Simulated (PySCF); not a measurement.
# 1-fluorobutane: electronic excitations at several levels of theory, part 2 of 2

PySCF 2.14.0. Atoms count from 0. Earlier steps stand in the parts before.

### 10 Ultraviolet spectrum: wB97X-D/def2-SVPD

The job: settings as JSON, then the geometry in Å.

```
{"job": {"kind": "uv", "xc": "wB97X-D", "basis": "def2-SVPD", "ip": true}, "charge": 0, "multiplicity": 1}
C     -1.893524    -0.056993    -0.130145
C     -0.485673    -0.235088     0.413267
C      0.597659     0.144746    -0.586454
C      1.996425     0.049521    -0.025652
F      2.151647     0.922986     1.026439
H     -2.062118    -0.679206    -1.024021
H     -2.079229     0.989980    -0.419812
H     -2.653406    -0.334319     0.615769
H     -0.350677     0.376117     1.320585
H     -0.335156    -1.283028     0.728722
H      0.538676    -0.499882    -1.481170
H      0.434020     1.177930    -0.939845
H      2.749828     0.295428    -0.793297
H      2.204554    -0.970754     0.345123
```

Method: TDDFT wB97X-D/def2-SVPD, vertical, gas phase, core orbitals frozen in the response.

Log:

```text
coarse grid: 11016 points
cycle   1  E = -257.3540148245  dE =  3.733e-01  |g| = 4.639e-01  |ddm| = 4.299e+00
cycle   2  E = -257.3560059352  dE = -1.991e-03  |g| = 5.073e-01  |ddm| = 8.776e-01
cycle   3  E = -257.3967014755  dE = -4.070e-02  |g| = 4.017e-02  |ddm| = 3.969e-01
cycle   4  E = -257.3969743400  dE = -2.729e-04  |g| = 1.685e-02  |ddm| = 6.397e-02
cycle   5  E = -257.3970410323  dE = -6.669e-05  |g| = 3.496e-03  |ddm| = 2.691e-02
cycle   6  E = -257.3970442261  dE = -3.194e-06  |g| = 4.444e-04  |ddm| = 6.754e-03
final grid: 104784 points
cycle   7  E = -257.4354075212  dE = -9.889e-05  |g| = 6.058e-03  |ddm| = 1.287e-01
cycle   8  E = -257.4354082774  dE = -7.562e-07  |g| = 6.775e-03  |ddm| = 1.709e-02
cycle   9  E = -257.4354154483  dE = -7.171e-06  |g| = 4.139e-04  |ddm| = 4.736e-03
cycle  10  E = -257.4354154986  dE = -5.033e-08  |g| = 2.824e-04  |ddm| = 1.950e-03
cycle  11  E = -257.4354155188  dE = -2.024e-08  |g| = 2.770e-05  |ddm| = 4.268e-04
cycle  12  E = -257.4354155192  dE = -4.029e-10  |g| = 9.169e-06  |ddm| = 1.159e-04
converged SCF energy = -257.4354155192

Static polarisability (au): isotropic 52.262, principal 48.087 49.779 58.920

Singlet excitations
state   eV       nm        f      main configurations
  1   9.2172    134.5   0.00857   H->L 0.73, H->L+1 0.11
  2   9.2745    133.7   0.00727   H-1->L 0.72, H-2->L 0.09
  3   9.4657    131.0   0.01132   H-2->L 0.59, H-1->L+1 0.10, H-2->L+1 0.09
  4   9.6443    128.6   0.05035   H->L+1 0.51, H-3->L 0.23
  5   9.9265    124.9   0.00625   H->L+2 0.43, H->L+3 0.09, H-1->L+1 0.09
  6   9.9772    124.3   0.05717   H-1->L+1 0.34, H-2->L 0.15, H-3->L 0.10
  7   9.9921    124.1   0.02039   H-2->L+1 0.33, H-4->L 0.12, H-1->L+2 0.10
  8  10.1042    122.7   0.10736   H-1->L+2 0.62, H-2->L+1 0.15
  9  10.1668    122.0   0.09735   H-2->L+2 0.59
 10  10.2074    121.5   0.07899   H->L+3 0.46, H->L+2 0.31

Triplet excitations (Tamm-Dancoff, eV): 9.0450 9.1373 9.2496 9.4330
Vertical ionisation energy (delta-SCF) = 11.4324 eV
```

It took 4.8 min on 1 thread of Arm Neoverse N1, shared host; peak memory 0.84 GiB.

Key values: HOMO -11.04 eV, LUMO 2.46 eV; lowest singlet 9.22 eV.

### 11 Excited states and response: LC-wPBE/def2-SVPD

The job, as its differences from that of step 10:

```diff
@@ -1,2 +1,2 @@
-{"job": {"kind": "uv", "xc": "wB97X-D", "basis": "def2-SVPD", "ip": true}, "charge": 0, "multiplicity": 1}
+{"job": {"kind": "uv", "xc": "LC-wPBE", "basis": "def2-SVPD", "ip": true}, "charge": 0, "multiplicity": 1}
 C     -1.893524    -0.056993    -0.130145
```

Method: TDDFT LC-wPBE/def2-SVPD, vertical, gas phase, core orbitals frozen in the response.

Log:

```text
coarse grid: 11016 points
cycle   1  E = -257.2767753662  dE =  4.699e-01  |g| = 4.787e-01  |ddm| = 4.221e+00
cycle   2  E = -257.2875626061  dE = -1.079e-02  |g| = 4.897e-01  |ddm| = 8.455e-01
cycle   3  E = -257.3245504933  dE = -3.699e-02  |g| = 4.295e-02  |ddm| = 3.737e-01
cycle   4  E = -257.3249357039  dE = -3.852e-04  |g| = 1.577e-02  |ddm| = 6.702e-02
cycle   5  E = -257.3249950967  dE = -5.939e-05  |g| = 3.686e-03  |ddm| = 2.779e-02
cycle   6  E = -257.3249986264  dE = -3.530e-06  |g| = 4.636e-04  |ddm| = 7.334e-03
final grid: 104784 points
cycle   7  E = -257.3717366918  dE = -2.824e-05  |g| = 9.143e-03  |ddm| = 5.946e-02
cycle   8  E = -257.3717356621  dE =  1.030e-06  |g| = 9.917e-03  |ddm| = 1.546e-02
cycle   9  E = -257.3717513107  dE = -1.565e-05  |g| = 4.433e-04  |ddm| = 6.392e-03
cycle  10  E = -257.3717513563  dE = -4.557e-08  |g| = 1.731e-04  |ddm| = 8.445e-04
cycle  11  E = -257.3717513644  dE = -8.102e-09  |g| = 2.074e-05  |ddm| = 3.542e-04
cycle  12  E = -257.3717513646  dE = -2.041e-10  |g| = 9.548e-06  |ddm| = 6.118e-05
converged SCF energy = -257.3717513646

Static polarisability (au): isotropic 51.113, principal 47.176 48.697 57.465

Singlet excitations
state   eV       nm        f      main configurations
  1   9.4955    130.6   0.01407   H->L 0.51, H->L+1 0.17
  2   9.6496    128.5   0.00572   H-1->L 0.60, H-2->L 0.10
  3   9.7705    126.9   0.01094   H-2->L 0.45, H-1->L+1 0.11, H-2->L+1 0.09
  4  10.0014    124.0   0.03637   H->L+1 0.31, H-3->L 0.20, H->L 0.19
  5  10.1860    121.7   0.00735   H->L+2 0.23, H->L+3 0.14, H->L+5 0.10
  6  10.3237    120.1   0.00842   H-1->L+2 0.15, H-4->L 0.09, H-1->L 0.09
  7  10.3963    119.3   0.03534   H-1->L+1 0.24, H-2->L 0.16, H-5->L 0.10
  8  10.5092    118.0   0.09500   H-1->L+2 0.37, H-2->L+1 0.25
  9  10.5409    117.6   0.16518   H-2->L+2 0.34, H-2->L+1 0.11, H-1->L+1 0.11
 10  10.6138    116.8   0.12245   H->L+2 0.45, H->L+3 0.23

Triplet excitations (Tamm-Dancoff, eV): 9.1083 9.2526 9.3860 9.5644
```

Run time: 6.2 min. Hardware: 1 thread of Arm Neoverse N1, shared host; peak memory 0.8 GiB.

In short: HOMO -11.90 eV, LUMO 2.52 eV; lowest singlet 9.50 eV.

### 12 TDDFT and polarisability: PBE0/6-31G*

The job, as its differences from that of step 11:

```diff
@@ -1,2 +1,2 @@
-{"job": {"kind": "uv", "xc": "LC-wPBE", "basis": "def2-SVPD", "ip": true}, "charge": 0, "multiplicity": 1}
+{"job": {"kind": "uv", "xc": "PBE0", "basis": "6-31G*"}, "charge": 0, "multiplicity": 1}
 C     -1.893524    -0.056993    -0.130145
```

Level: TDDFT PBE0/6-31G*, vertical, gas phase, core orbitals frozen in the response.

Log:

```text
coarse grid: 11016 points
cycle   1  E = -257.3559974201  dE =  2.672e-01  |g| = 5.410e-01  |ddm| = 3.000e+00
cycle   2  E = -257.3277700499  dE =  2.823e-02  |g| = 6.940e-01  |ddm| = 1.029e+00
cycle   3  E = -257.4154626745  dE = -8.769e-02  |g| = 5.487e-02  |ddm| = 5.721e-01
cycle   4  E = -257.4159905993  dE = -5.279e-04  |g| = 2.361e-02  |ddm| = 5.997e-02
cycle   5  E = -257.4161186417  dE = -1.280e-04  |g| = 3.366e-03  |ddm| = 2.290e-02
cycle   6  E = -257.4161209485  dE = -2.307e-06  |g| = 1.183e-03  |ddm| = 3.829e-03
final grid: 104784 points
cycle   7  E = -257.3858657269  dE = -2.199e-05  |g| = 8.748e-03  |ddm| = 1.839e-02
cycle   8  E = -257.3858571790  dE =  8.548e-06  |g| = 1.105e-02  |ddm| = 1.710e-02
cycle   9  E = -257.3858843271  dE = -2.715e-05  |g| = 8.385e-04  |ddm| = 9.157e-03
cycle  10  E = -257.3858844542  dE = -1.271e-07  |g| = 1.497e-04  |ddm| = 7.731e-04
cycle  11  E = -257.3858844580  dE = -3.787e-09  |g| = 3.829e-05  |ddm| = 1.276e-04
cycle  12  E = -257.3858844583  dE = -3.255e-10  |g| = 1.396e-05  |ddm| = 4.543e-05
converged SCF energy = -257.3858844583

Static polarisability (au): isotropic 44.217, principal 41.123 41.961 49.566

Singlet excitations
state   eV       nm        f      main configurations
  1  10.3063    120.3   0.01850   H->L 0.86
  2  10.4433    118.7   0.01130   H-1->L 0.74, H-1->L+1 0.15
  3  10.6249    116.7   0.01415   H-2->L 0.93
  4  10.7308    115.5   0.03758   H->L+1 0.56, H->L+3 0.19, H->L 0.11
  5  10.9005    113.7   0.02807   H-1->L+1 0.38, H-1->L+3 0.25, H-1->L 0.22
  6  11.0824    111.9   0.02365   H->L+3 0.56, H->L+1 0.20, H-3->L 0.09
  7  11.2105    110.6   0.01093   H-1->L+3 0.32, H-2->L+1 0.18, H-1->L+1 0.17
  8  11.2446    110.3   0.04386   H-2->L+1 0.44, H-1->L+3 0.13, H-1->L+2 0.11
  9  11.2630    110.1   0.06245   H->L+2 0.53, H-2->L+1 0.28, H-1->L+2 0.09
 10  11.3332    109.4   0.02792   H-3->L 0.66, H-1->L+1 0.13

Triplet excitations (Tamm-Dancoff, eV): 9.7513 9.8528 10.0243 10.1794
```

Run time: 18 s. Hardware: 1 thread of Arm Neoverse N1, shared host; peak memory 0.52 GiB.

Key values: HOMO -8.79 eV, LUMO 2.92 eV; lowest singlet 10.31 eV.

### 13 Side by side: electronic excitations

Excitations and ground-state properties, with basis size and wall time:

```csv
run,lowest singlet (eV),brightest (eV),f,gap (eV),α (Å³),μ (D),functions,time
HF/def2-SVPD,10.34,11.18,0.264,15.54,7.29,1.96,175,48 s
LDA/def2-SVPD,7.70,8.61,0.061,7.67,8.24,1.74,175,2 min
PBE/def2-SVPD,7.70,8.57,0.050,7.67,8.12,1.69,175,3.5 min
B3LYP/def2-SVPD,8.47,9.35,0.077,9.41,7.87,1.79,175,3.5 min
PBE0/def2-SVPD,8.72,9.59,0.095,9.92,7.79,1.78,175,3.1 min
BHandHLYP/def2-SVPD,9.36,10.21,0.151,11.85,7.58,1.88,175,4.3 min
CAM-B3LYP/def2-SVPD,8.93,9.89,0.077,12.00,7.76,1.84,175,4.7 min
wB97X-D/def2-SVPD,9.22,10.10,0.107,13.50,7.74,1.80,175,4.8 min
LC-wPBE/def2-SVPD,9.50,10.54,0.165,14.42,7.57,1.84,175,6.2 min
PBE0/6-31G*,10.31,11.26,0.062,11.71,6.55,1.56,88,18 s
```

### 14 Outcome

What follows sums up all 2 parts.

```
                                quantity                         value
                             point group                            C1
    rotational constants (main isotopes)         12.56, 2.36, 2.17 GHz
           lowest singlet (HF/def2-SVPD)  10.34 eV (120 nm), f = 0.007
brightest single state of those computed  state 6, 11.18 eV, f = 0.264
                          lowest triplet                       9.64 eV
       vertical ionisation energy (ΔSCF)                      11.35 eV
             range of the lowest singlet              7.70 to 10.34 eV
```

In words: Single values in the summary come from the first run of each kind that ended normally (HF/def2-SVPD), which need not be the best level. Over 3 steps the energy fell by 0.183 eV; of the close pairs, C2–C3 changed most, 1.572 to 1.510 Å. The lowest singlet, at 10.34 eV, is HOMO−1→LUMO 0.63, HOMO−1→LUMO+1 0.09 and is weak; of the 10 states computed, the strongest absorption comes from states 7 to 8 together at 11.29 eV. The lowest triplet lies 0.69 eV below the lowest singlet (triplets in Tamm-Dancoff, singlets in full TDDFT). At HF/def2-SVPD, the highest states lie near or above the ionisation energy, where they hang on the basis. The orbital energy would give 12.76 eV for ionisation, ΔSCF gives 11.35 eV. The lowest singlet runs from 7.70 eV (LDA/def2-SVPD) to 10.34 eV (HF/def2-SVPD), while the orbital gap spans 7.67 to 15.54 eV. The lowest state need not be the same one in every run. The runs solved for a few states only, so the brightest column depends on that window.
